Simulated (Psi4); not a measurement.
# UCCSD(T)/6-31G(d) (spherical functions, sweep point 4) run of CH2N (SMILES C=[N])

Aim: the vertical electron affinity of CH2N at UCCSD(T)/6-31G* (spherical functions, sweep point 4), from 2 runs. 

The calculation is run with Psi4 1.11.

4 further runs of the same task are left out: 4 set aside as unsound or not needed.

## 1. The molecule

CH2N: 4 atoms, total charge 0, spin state doublet. SMILES: `C=[N]`. Geometry: relaxed at PBE0-D4/def2-TZVP.

Bond lengths: C1–N2 1.237 Å, C1–H3 1.099 Å, C1–H4 1.099 Å. Angles: N2–C1–H3 121.4°, N2–C1–H4 121.4°, H3–C1–H4 117.1°.

## 2. A single-point energy at UCCSD(T)/6-31G(d) (spherical functions, sweep point 4)

input.dat reads:

```
memory 1600 mb

molecule {
  0 2
  C     -0.013600    -0.011010    -0.014470
  N      0.727340     0.588370     0.773760
  H     -0.870960     0.487800    -0.486820
  H      0.157230    -1.065160    -0.272460
  units angstrom
  symmetry c1
}

set {
  basis 6-31G*
  reference uhf
  puream true
  scf_type pk
  num_frozen_docc 2
  d_convergence 1e-05
  e_convergence 1e-05
  maxiter 100
}

e_tot = energy("ccsd(t)")
```

On the command line:

```
$ psi4 input.dat output.dat -n 1
```

output.dat:

```text
[...]
  Running in c1 symmetry.
[...]
  Nuclear repulsion =   27.668170221788053
[...]
  Multiplicity = 2
[...]
  Nalpha       = 8
  Nbeta        = 7
[...]
    Number of basis functions: 32
[...]
   @UHF iter   1:   -93.34756830814740   -7.89774e-01   9.34479e-03 DIIS/ADIIS
[...]
   @UHF iter  13:   -93.43071373969269   -1.44655e-06   1.47422e-06 DIIS
[...]
   @S^2 Observed:                9.391704725E-01
[...]
    Orbital Energies [Eh]
    ---------------------
    Alpha Occupied:
       1A    -15.613446     2A    -11.267547     3A     -1.256962
       4A     -0.816221     5A     -0.684925     6A     -0.582399
       7A     -0.507626     8A     -0.446532
    Alpha Virtual:
       9A      0.169072    10A      0.254871    11A      0.332062
      12A      0.405318    13A      0.783601    14A      0.824021
      15A      0.833726    16A      0.866312    17A      0.992968
      18A      1.023192    19A      1.034891    20A      1.096488
      21A      1.158688    22A      1.482723    23A      1.767616
      24A      1.773292    25A      1.892188    26A      2.120938
[...]
  @UHF Final Energy:   -93.43071373969269
   => Energetics <=
    Nuclear Repulsion Energy =             27.6681702217880527
    One-Electron Energy =                -180.6246240086577757
    Two-Electron Energy =                  59.5257400471770382
    Total Energy =                        -93.4307137396926919
  UHF NO Occupations:
  HONO-2 :    6  A 1.9968875
  HONO-1 :    7  A 1.9094867
[...]
 Multipole Moments:
 ------------------------------------------------------------------------------------
     Multipole            Electronic (a.u.)      Nuclear  (a.u.)        Total (a.u.)
 ------------------------------------------------------------------------------------
 L = 1.  Multiply by 2.5417464519 to convert [e a0] to [Debye]
 Dipole X            :          0.7220469           -1.2927458           -0.5706988
 Dipole Y            :          0.5840715           -1.0457387           -0.4616673
 Dipole Z            :          0.7681230           -1.3752480           -0.6071250
 Magnitude           :                                                    0.9525936
[...]
      * MP2 total energy                      =  -93.666194587139316
[...]
      * CCSD total energy                     =  -93.702020137359256
[...]
      * CCSD(T) total energy                     =  -93.710601375466823
[...]
```

It took 4.5 s on 1 thread of Intel Xeon at 2.70GHz, shared host; peak memory 0.2 GiB.

## 3. The singlet anion, same level

input.inp reads:

```
memory 1600 MB

molecule m {
  -1 1
  C     -0.013600    -0.011010    -0.014470
  N      0.727340     0.588370     0.773760
  H     -0.870960     0.487800    -0.486820
  H      0.157230    -1.065160    -0.272460
  symmetry c1
}

set {
  basis 6-31G*
  puream true
  scf_type pk
  num_frozen_docc 2
  d_convergence 1e-05
  e_convergence 1e-05
}

energy_value, wavefunction = energy("ccsd(t)", return_wfn=True)
print_variables()
```

On the command line:

```
$ psi4 -n 1 input.inp input.out
```

input.out:

```text
[...]
  Running in c1 symmetry.
[...]
  Nuclear repulsion =   27.668170221788053
[...]
  Multiplicity = 1
[...]
  Nalpha       = 8
  Nbeta        = 8
[...]
    Number of basis functions: 32
[...]
   @RHF iter   1:   -93.20484147137971   -6.47048e-01   1.66972e-02 ADIIS/DIIS
[...]
   @RHF iter   7:   -93.36167355637582   -5.68542e-06   8.86991e-06 DIIS
[...]
    Orbital Energies [Eh]
    ---------------------
    Doubly Occupied:
       1A    -15.201224     2A    -10.958997     3A     -0.846136
       4A     -0.492392     5A     -0.336309     6A     -0.203572
       7A     -0.123279     8A     -0.013382
[...]
  @RHF Final Energy:   -93.36167355637582
   => Energetics <=
    Nuclear Repulsion Energy =             27.6681702217880527
    One-Electron Energy =                -185.7089443550779606
    Two-Electron Energy =                  64.6791005769140952
    Total Energy =                        -93.3616735563758198
[...]
 Multipole Moments:
 ------------------------------------------------------------------------------------
     Multipole            Electronic (a.u.)      Nuclear  (a.u.)        Total (a.u.)
 ------------------------------------------------------------------------------------
 L = 1.  Multiply by 2.5417464519 to convert [e a0] to [Debye]
 Dipole X            :          0.8694182           -1.2927458           -0.4233276
 Dipole Y            :          0.7032754           -1.0457387           -0.3424633
 Dipole Z            :          0.9248962           -1.3752480           -0.4503518
 Magnitude           :                                                    0.7066145
[...]
      * MP2 total energy                      =  -93.644633899343731
[...]
      * CCSD total energy                     =  -93.663987788350681
[...]
      * CCSD(T) total energy                  =  -93.673919131375015
[...]
```

Wall time 3.9 s (1 thread of Intel Xeon at 2.70GHz, shared host); peak memory 0.19 GiB.

## 4. Results

At UCCSD(T)/6-31G* (spherical functions, sweep point 4), 2 core orbitals frozen:

| quantity | value |
| --- | --- |
| doublet CH2N: total energy | -93.71060 Eh |
| doublet CH2N: HOMO energy (Hartree–Fock orbitals) (highest over α and β) | -12.15 eV |
| doublet CH2N: LUMO energy (Hartree–Fock orbitals) (lowest over α and β) | 3.63 eV |
| doublet CH2N: correlation energy (2 core orbitals frozen) | -279.9 mEh |
| doublet CH2N: (T) correction | -8.58 mEh |
| doublet CH2N: ⟨S²⟩ of the reference determinant | 0.939 |
| doublet CH2N: T1 diagnostic | 0.061 |
| singlet anion: total energy | -93.67392 Eh |
| singlet anion: HOMO energy (Hartree–Fock orbitals) | -0.36 eV |
| singlet anion: LUMO energy (Hartree–Fock orbitals) | 13.36 eV |
| singlet anion: HOMO–LUMO gap (to an unbound level, set by the basis) | 13.72 eV |
| singlet anion: correlation energy (2 core orbitals frozen) | -312.2 mEh |
| singlet anion: (T) correction | -9.93 mEh |
| singlet anion: T1 diagnostic | 0.018 |
| vertical electron affinity (to the singlet anion) | -0.998 eV |

What this shows: The anion lies 1.00 eV (23.0 kcal/mol) above the neutral: the electron isn't bound at this level, and such a value depends on the basis. Without diffuse functions anions come out too high. ⟨S²⟩ (doublet CH2N) is 0.94 where a pure doublet has 0.75: the reference is spin-contaminated. The T1 diagnostic (doublet CH2N) of 0.061 is above the customary mark for such species, so a single reference may not serve. The triples (doublet CH2N) make up 3.1 % of the correlation energy. The triples (singlet anion) make up 3.2 % of the correlation energy.
